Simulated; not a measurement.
The input, for the program:

```yaml
crystal:
  periodic: [false, false, false]
  atoms:
    - {symbol: C, position_ang: [0.000000, 0.333035, 1.722367]}
    - {symbol: O, position_ang: [0.000000, -0.312160, 0.630489]}
    - {symbol: Si, position_ang: [0.000000, -0.015246, -1.042169]}
    - {symbol: H, position_ang: [0.000000, 1.411369, -1.492570]}
basis:
  gaussian: {orbitals: cc-pVDZ}
magnetization: {spin_polarized: true, initial_magnetization: 9}
correlation: {method: mp2, electrons: valence}
```

```sh
$ dft run in.yaml --threads 1 --pin off --events-out ev --progress --plain --max-ram 2393MiB
```

What does the program do with this input?

Converged. The settings were drawn as a stress test.
```
489 factors; integrals over basis functions are off by at most 1.2e-3 eV
mean field evaluation 1: about -10910.5457 eV, gradient 3.2e1 eV
mean field evaluation 2: about -10910.5599 eV, gradient 3.2e1 eV
mean field evaluation 4: about -10920.2771 eV, gradient 9.6e0 eV
mean field evaluation 8: about -10922.2002 eV, gradient 2.2e-1 eV
mean field evaluation 16: about -10921.7642 eV, gradient 5.6e-3 eV
mean field evaluation 32: about -10921.8915 eV, gradient 5.3e0 eV
mean field evaluation 64: about -10922.2004 eV, gradient 1.5e-6 eV
a density is far from that of the atoms, so the factors are made again for it
524 factors; integrals over basis functions are off by at most 1.0e-3 eV
mean field evaluation 96: about -10922.1927 eV, gradient 2.3e-1 eV
mean field evaluation 128: about -10922.1326 eV, gradient 1.8e0 eV
mean field -10922.20059742 eV, -401.3834686218 hartree, gradient 2.2e-6 eV, S^2 24.759804; 8 other end points of the search recorded, 0 dependent functions left out
7 core orbitals not correlated: weight in the atoms' cores, before any rotation towards them, 1.000 or more for the frozen orbitals, at most 0.000 for the correlated occupied ones
reference -10922.20059742 eV, -401.3834686218 hartree; 12, 3 occupied and 32, 41 virtual orbitals, 524 factors
second order -5.61702745 eV of doubles, -0.00000000 eV of singles
Total energy: -10927.81762488 eV, -401.5898905734 hartree
```

Timing: the MP2/cc-pVDZ run behind this (4 atoms in its input) took 2 s on one thread of Arm Neoverse V2. The host was shared with other jobs. The program was a development build.
